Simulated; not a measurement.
Reaction: H3BO3 (SMILES OB(O)O) → HO (SMILES [OH], doublet) + H2BO2 (SMILES O[B]O, doublet) (the B-O bond breaks)
Each species at its own B3LYP-D3(BJ)/def2-TZVP minimum, one conformer. Boric acid is in a Cs conformer, which lies above its C3h ground conformer, so the bond energies here are lower than from the ground conformer.

Wanted: bond dissociation energy (enthalpy at 298 K, B3LYP-D3(BJ) rigid-rotor harmonic-oscillator terms), in kJ/mol. Open shells are spin-unrestricted; no spin-orbit coupling. CBS(X,Y): correlation extrapolated as X^-3, Hartree-Fock from the larger set. A bracket is a step between two methods taken in the basis named. The functionals are non-relativistic, so their misses hold any scalar relativity. Double hybrids freeze cores in their MP2 part. '+ core + X2C': CCSD(T) terms for core correlation (cc-pwCVTZ) and scalar relativity (cc-pVTZ-DK).

CCSD(T)/CBS(cc-pVTZ,cc-pVQZ) + [CCSDT(Q) - CCSD(T)]/cc-pVDZ + core + X2C gives 626.0 kJ/mol.

Task: How far off this value is PBE/def2-TZVPD, in which direction, and which of these levels come nearer: r2SCAN/def2-TZVPD, B2PLYP/def2-TZVPD, CCSD(T)/CBS(cc-pVTZ,cc-pVQZ) + core + X2C?

Result: PBE gives 598.1 kJ/mol, 27.9 kJ/mol below it. Differences of the others: r2SCAN/def2-TZVPD -36.2; B2PLYP/def2-TZVPD -21.0; CCSD(T)/CBS(cc-pVTZ,cc-pVQZ) + core + X2C 0.0 kJ/mol. Nearer than PBE: B2PLYP/def2-TZVPD, CCSD(T)/CBS(cc-pVTZ,cc-pVQZ) + core + X2C.
